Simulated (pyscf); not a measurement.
Elementary routes open to SiH₂ [singlet] + NH₃ in the gas phase (singlet surface):
A. H₂N–SiH: [singlet] + H₂ (H–Si, H–N broken; N–Si, H–H formed)
B. H₂N–SiH₃ (H–N broken; H–Si, N–Si formed)
C. HN=SiH₂ + H₂ (H–N, H–N broken; N–Si, H–H formed)

Structures and frequencies: ωB97X-D3(BJ)/def2-SVP in PySCF.

Task: Rank the routes by free-energy barrier at 298 K, lowest first, for ωB97M-D3(BJ)/def2-TZVP energies (ideal gas, 1 atm, RRHO with modes under 100 cm⁻¹ raised to 100, one conformer, R ln 2 for chiral ones without a mode under 150 cm⁻¹).

Result: A (12.9 kcal/mol), B (17.8 kcal/mol), C (56.6 kcal/mol)

Route A is the fastest of these, ahead of the next by 4.8 kcal/mol. The most stable products are those of B (ΔG = -54.4 kcal/mol), whose barrier is 4.8 kcal/mol higher: the kinetic and the thermodynamic product differ. At 1200 K A is still the fastest. A: On the reactant side the descent ends in an adduct with a N–Si contact, 32.6 kcal/mol under the separated species and 35.2 kcal/mol under the saddle at ωB97X-D3(BJ)/def2-TZVP. B: On the reactant side the descent ends in an adduct with a N–Si contact, 32.6 kcal/mol under the separated species and 39.1 kcal/mol under the saddle at ωB97X-D3(BJ)/def2-TZVP. C: On the reactant side the descent ends in an adduct with a N–Si contact, 32.6 kcal/mol under the separated species and 83.7 kcal/mol under the saddle at ωB97X-D3(BJ)/def2-TZVP. Only these routes are compared; each barrier is that of the saddle found, and lower ones may exist. A restricted solution here is unstable towards spin polarisation, so biradical character is likely and single-reference numbers are less safe.
